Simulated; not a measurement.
Input:

Input:
```yaml
crystal:
  periodic: [false, false, false]
  atoms:
    - {symbol: C, position_ang: [-0.02065591, -0.69117402, 0.00191644]}
    - {symbol: C, position_ang: [0.00318902, 0.79171158, -0.00228017]}
    - {symbol: H, position_ang: [0.99466639, -1.11708979, 0.00736434]}
    - {symbol: H, position_ang: [-0.52510368, -1.08729619, 0.88639995]}
    - {symbol: H, position_ang: [-0.51775387, -1.09242584, -0.88441419]}
    - {symbol: H, position_ang: [0.07265744, 1.34947244, 0.92131550]}
    - {symbol: H, position_ang: [0.08033507, 1.34411399, -0.92848321]}
basis:
  gaussian:
    orbitals: def2-SVP
hamiltonian:
  xc: {name: PBE0}
magnetization: {spin_polarized: true, initial_magnetization: 1}
```

Problem. Which total energy does the run end on?

Solution. -78.99602 Eh (PBE0/def2-SVP). The basis has 53 functions.

It need not be the lowest isomer of its formula.
